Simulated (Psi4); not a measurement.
# B3LYP/cc-pVTZ (sweep point 3) run of COF2 (carbonyl fluoride)

Aim: the vertical electron affinity of COF2 (carbonyl fluoride) at B3LYP/cc-pVTZ (sweep point 3), from 2 runs. 

The calculation is run with Psi4 1.11.

**1. The molecule**

COF2: 4 atoms, total charge 0, spin state singlet. As SMILES, `O=C(F)F`. The shape is that of a GFN2-xTB optimisation.

Bond lengths: O1–C2 1.159 Å, C2–F3 1.317 Å, C2–F4 1.317 Å. Angles: O1–C2–F3 126.8°, O1–C2–F4 126.7°, F3–C2–F4 106.5°.

**2. A single-point energy at B3LYP/cc-pVTZ (sweep point 3)**

File cf2o.dat:

```
memory 1600 MB

molecule m {
  0 1
  O     -1.243810    -0.157330     0.153910
  C     -0.102510    -0.013170     0.012900
  F      0.851050    -0.823360     0.422470
  F      0.495270     0.993860    -0.589280
  symmetry c1
}

set globals {
  puream true
  scf_type pk
  dft_radial_points 99
  dft_spherical_points 590
}

energy('b3lyp/cc-pVTZ')
```

Launch:

```console
$ psi4 -n 1 cf2o.dat cf2o.out
```

cf2o.out (excerpt; [...] marks lines left out):

```text
[...]
  Running in c1 symmetry.
[...]
  Nuclear repulsion =  120.047493605645485
[...]
  Multiplicity = 1
[...]
  Nalpha       = 16
  Nbeta        = 16
[...]
    Number of basis functions: 120
[...]
   @RKS iter   1:  -312.97791108238965   -1.08059e-01   6.04393e-03 DIIS/ADIIS
[...]
   @RKS iter   8:  -313.14064567930927   -3.65341e-08   3.20538e-07 DIIS
[...]
    Orbital Energies [Eh]
    ---------------------
    Doubly Occupied:
       1A    -24.761807     2A    -24.761596     3A    -19.184967
       4A    -10.438678     5A     -1.345825     6A     -1.272580
       7A     -1.132173     8A     -0.702763     9A     -0.633646
      10A     -0.587599    11A     -0.557119    12A     -0.489054
      13A     -0.488027    14A     -0.467466    15A     -0.416291
      16A     -0.371809
[...]
  @RKS Final Energy:  -313.14064567930927
   => Energetics <=
    Nuclear Repulsion Energy =            120.0474936056454851
    One-Electron Energy =                -670.8891372192308609
    Two-Electron Energy =                 265.9443233935373314
    DFT Exchange-Correlation Energy =     -28.2433254592612819
    Empirical Dispersion Energy =           0.0000000000000000
    VV10 Nonlocal Energy =                  0.0000000000000000
    Total Energy =                       -313.1406456793092730
[...]
 Multipole Moments:
 ------------------------------------------------------------------------------------
     Multipole            Electronic (a.u.)      Nuclear  (a.u.)        Total (a.u.)
 ------------------------------------------------------------------------------------
 L = 1.  Multiply by 2.5417464519 to convert [e a0] to [Debye]
 Dipole X            :          1.5283488           -1.1490408            0.3793079
 Dipole Y            :          0.1926977           -0.1454939            0.0472038
 Dipole Z            :         -0.1887043            0.1423434           -0.0463610
 Magnitude           :                                                    0.3850351
[...]
```

Wall time 9.3 s (1 thread of Intel Xeon 6975P-C (Granite Rapids), shared host); peak memory 0.75 GiB.

**3. The doublet anion, same level**

File calc.dat:

```
memory 1600 MB

molecule {
  -1 2
  O     -1.243810    -0.157330     0.153910
  C     -0.102510    -0.013170     0.012900
  F      0.851050    -0.823360     0.422470
  F      0.495270     0.993860    -0.589280
  symmetry c1
}

set {
  basis cc-pVTZ
  reference uks
  puream true
  scf_type pk
  dft_radial_points 99
  dft_spherical_points 590
  maxiter 150
}

e = energy("b3lyp")
```

Launch:

```console
$ psi4 calc.dat calc.out -n 1
```

calc.out (excerpt; [...] marks lines left out):

```text
[...]
  Running in c1 symmetry.
[...]
  Nuclear repulsion =  120.047493605645485
[...]
  Multiplicity = 2
[...]
  Nalpha       = 17
  Nbeta        = 16
[...]
    Number of basis functions: 120
[...]
   @UKS iter   1:  -312.78635115564589    8.35014e-02   7.21049e-03 ADIIS/DIIS
[...]
   @UKS iter   9:  -313.04416810801587   -9.82188e-08   7.28003e-07 DIIS
[...]
   @S^2 Observed:                7.536333137E-01
[...]
    Orbital Energies [Eh]
    ---------------------
    Alpha Occupied:
       1A    -24.439557     2A    -24.439412     3A    -18.807659
       4A    -10.013227     5A     -1.026003     6A     -0.959093
       7A     -0.776272     8A     -0.392912     9A     -0.317843
      10A     -0.280704    11A     -0.242134    12A     -0.193398
      13A     -0.165444    14A     -0.165152    15A     -0.102479
      16A     -0.039522    17A      0.215505
    Alpha Virtual:
      18A      0.330227    19A      0.459515    20A      0.463461
      21A      0.498016    22A      0.561051    23A      0.605872
      24A      0.778834    25A      0.855721    26A      0.868356
[...]
  @UKS Final Energy:  -313.04416810801587
   => Energetics <=
    Nuclear Repulsion Energy =            120.0474936056454851
    One-Electron Energy =                -681.3481035292613797
    Two-Electron Energy =                 276.8536343466832932
    DFT Exchange-Correlation Energy =     -28.5971925310832908
    Empirical Dispersion Energy =           0.0000000000000000
    VV10 Nonlocal Energy =                  0.0000000000000000
    Total Energy =                       -313.0441681080158673
[...]
 Multipole Moments:
 ------------------------------------------------------------------------------------
     Multipole            Electronic (a.u.)      Nuclear  (a.u.)        Total (a.u.)
 ------------------------------------------------------------------------------------
 L = 1.  Multiply by 2.5417464519 to convert [e a0] to [Debye]
 Dipole X            :          2.1197142           -1.1490408            0.9706734
 Dipole Y            :          0.2673368           -0.1454939            0.1218428
 Dipole Z            :         -0.2627380            0.1423434           -0.1203947
 Magnitude           :                                                    0.9856711
[...]
```

Run time: 14 s. Hardware: 1 thread of Intel Xeon 6975P-C (Granite Rapids), shared host; peak memory 0.74 GiB.

**4. Summary of results**

Level: B3LYP/cc-pVTZ (sweep point 3).

| quantity | value |
| --- | --- |
| singlet COF2: total energy | -313.14065 Eh |
| singlet COF2: dipole moment | 0.98 D |
| singlet COF2: HOMO energy | -10.12 eV |
| singlet COF2: LUMO energy | -0.60 eV |
| singlet COF2: HOMO–LUMO gap | 9.52 eV |
| doublet anion: total energy | -313.04417 Eh |
| doublet anion: HOMO energy (highest over α and β) | 5.86 eV |
| doublet anion: LUMO energy (lowest over α and β) | 8.99 eV |
| doublet anion: ⟨S²⟩ | 0.754 |
| vertical electron affinity (to the doublet anion) | -2.625 eV |

In words: The anion lies 2.63 eV (253 kJ/mol) above the neutral: the electron isn't bound at this level, and such a value depends on the basis. Without diffuse functions anions come out too high. The HOMO (doublet anion) lies at positive energy, 5.86 eV; only total energies tell whether the electron is bound.
